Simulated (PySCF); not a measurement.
dihydrogen (H2), singlet, at the geometry of the source list; PySCF with MP2/6-31G**.

The PySCF input:
```python
from pyscf import gto, scf, mp

mol = gto.M(
    atom='''
H     0.00000000    0.00000000    0.36858300
H     0.00000000    0.00000000   -0.36858300
''',
    basis='6-31g**',
    verbose=4,
)

mf = scf.RHF(mol)
mf.kernel()

pt = mp.MP2(mf, frozen=0)
pt.kernel()
print('E(MP2) = %.10f' % pt.e_tot)
```

Write the output that PySCF gives for this input, abridged.


```
PySCF version 2.14.0

[INPUT] verbose = 4
[INPUT] num. atoms = 2
[INPUT] num. electrons = 2
[INPUT] charge = 0
[INPUT] spin (= nelec alpha-beta = 2S) = 0
[INPUT] symmetry False subgroup None
[INPUT] Mole.unit = angstrom
[INPUT] Symbol           X                Y                Z      unit          X                Y                Z       unit  Magmom
[INPUT]  1 H      0.000000000000   0.000000000000   0.368583000000 AA    0.000000000000   0.000000000000   0.696520924171 Bohr   0.0
[INPUT]  2 H      0.000000000000   0.000000000000  -0.368583000000 AA    0.000000000000   0.000000000000  -0.696520924171 Bohr   0.0

nuclear repulsion = 0.717853524063779
number of shells = 6
number of NR pGTOs = 14
number of NR cGTOs = 10
basis = 6-31g**
ecp = {}

******** <class 'pyscf.scf.hf.RHF'> ********
method = RHF
initial guess = minao
damping factor = 0
level_shift factor = 0
DIIS = <class 'pyscf.scf.diis.CDIIS'>
diis_start_cycle = 1
diis_space = 8
diis_damp = 0
SCF conv_tol = 1e-09
SCF conv_tol_grad = None
SCF max_cycles = 50
direct_scf = True
direct_scf_tol = 1e-13
Set gradient conv threshold to 3.16228e-05
Initial guess from minao.
init E= -0.808571690991775
  HOMO = -0.555504308452501  LUMO = 0.190471846834099  gap/eV = 20.29905
cycle= 1 E= -1.13060446909432  delta_E= -0.322  |g|= 0.0442  |ddm|=  0.6
  HOMO = -0.601726258558377  LUMO = 0.236257472442847  gap/eV = 22.80270
cycle= 2 E= -1.13130618586376  delta_E= -0.000702  |g|= 0.00548  |ddm|= 0.0317
  HOMO = -0.595891038528106  LUMO = 0.240204151263435  gap/eV = 22.75131
cycle= 3 E= -1.13131829039821  delta_E= -1.21e-05  |g|= 0.000197  |ddm|= 0.00505
  HOMO = -0.595794695048289  LUMO = 0.240266939802419  gap/eV = 22.75040
cycle= 4 E= -1.13131830031943  delta_E= -9.92e-09  |g|= 3.3e-07  |ddm|= 0.00015
  HOMO = -0.595796982729215  LUMO = 0.240267121681264  gap/eV = 22.75046
cycle= 5 E= -1.13131830031947  delta_E= -4.66e-14  |g|= 1.88e-11  |ddm|= 3.36e-07
  HOMO = -0.595796982770776  LUMO = 0.240267121687588  gap/eV = 22.75046
Extra cycle  E= -1.13131830031947  delta_E=    0  |g|= 2.75e-12  |ddm|= 1.67e-11
converged SCF energy = -1.13131830031947

******** <class 'pyscf.mp.mp2.RMP2'> ********
nocc = 1, nmo = 10
frozen orbitals 0
E(RMP2) = -1.15765319113925  E_corr = -0.0263348908197763
E(SCS-RMP2) = -1.16292016930321  E_corr = -0.0316018689837315
E_corr(same-spin) = 3.46944695195361e-18
E_corr(oppo-spin) = -0.0263348908197763
E(MP2) = -1.1576531911
```
